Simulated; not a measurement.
We consider chalcopyrite ZnSnAs₂, described by r²SCAN (plane waves, PAW).

Settings: plane-wave cutoff 560 eV, 8×8×8 k mesh, Fermi–Dirac smearing 0.01 eV, scalar-relativistic PAW data made under PBE.

Results at a series of volumes:

| V (Å³/atom) | E − E_lowest (meV/atom) | P (GPa) |
|---|---|---|
| 24.273 | 8.60 | 2.811 |
| 24.779 | 2.10 | 1.336 |
| 25.284 | 0.00 | 0.016 |
| 25.790 | 1.84 | -1.162 |
| 26.296 | 7.20 | -2.215 |

Problem. Fit the third-order Birch–Murnaghan equation and give B0 and B′.

Solution. V0 = 25.291 Å³/atom, B0 = 62.2 GPa, B′ = 4.6 (fit to the energies at full precision).

Shape and atoms are relaxed at each volume.

Note: the bulk modulus comes from volumes at which shape and atoms were relaxed.

Spin–orbit coupling is not included.

Static lattice: no zero-point or thermal effects.

The program is a first-principles code.
